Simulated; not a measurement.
System: methanedithione, CS$_{2}$, net charge 0, singlet state. SMILES: [S+]#C[S-]
Coordinates optimised at B3LYP-D3(BJ)/def2-TZVP:
```xyz
3

S      0.0000     0.0000    -1.5527
C      0.0000     0.0000     0.0000
S      0.0000     0.0000     1.5527
```
Charge 0, spin multiplicity 1.

Wanted: enthalpy of formation at 298 K, in kcal/mol. Terms: non-relativistic; UHF or UKS for open shells; no dispersion term unless named; spin-orbit terms left out; 6-31G* and kin with 6d, 5d where marked. First-principles rows: single points at B3LYP-D3(BJ) geometries, with unscaled harmonic terms from B3LYP/6-31G* at its own minima, enthalpies of formation by atomisation with measured atoms.

```csv
species,coefficient,"E at B3LYP/6-31G*, Eh","E at wB97X-V/def2-TZVPD, Eh","H(298 K) - E, kcal/mol"
[S+]#C[S-],+1,-834.48865,-834.38627,6.88
C atom,-1,-37.84628,-37.84665,-
S atom,-2,-398.10499,-398.04881,-
```

The atoms take no thermal term, since their enthalpies of formation at 0 K are used: the result is the sum of coefficient times E, plus the molecule's thermal term, plus number times (enthalpy of formation minus H(298) - H(0)) over the atoms. Measured values of the atoms (G2/97 table in ASE), kcal/mol:

```
atom  number  enthalpy of formation of the gas at 0 K  H(298) - H(0) of the element's standard state
----  ------  ---------------------------------------  ---------------------------------------------
C          1                                   169.98                                           0.25
S          2                                    65.66                                           1.05
```

Measured values: CRC Handbook, as tabulated in the package chemicals; they hold spin-orbit and core effects, anharmonicity.  Value to compare with, the measured value: 27.9 kcal/mol. 1 Eh = 627.5095 kcal/mol.

**Question.** Compute it at each level from the table, and compare with the measured value.

**Answer.** 
- B3LYP/6-31G*: the sum of coefficient times E is -0.43239 Eh, or -271.33 kcal/mol; the thermal terms add 6.88; the atoms' measured terms add 298.95. Result: 34.5 kcal/mol. Its error against the measured value is 6.6 kcal/mol.
- wB97X-V/def2-TZVPD: the sum of coefficient times E is -0.44200 Eh, or -277.36 kcal/mol; the thermal terms add 6.88; the atoms' measured terms add 298.95. Result: 28.5 kcal/mol. Its error against the measured value is 0.6 kcal/mol.
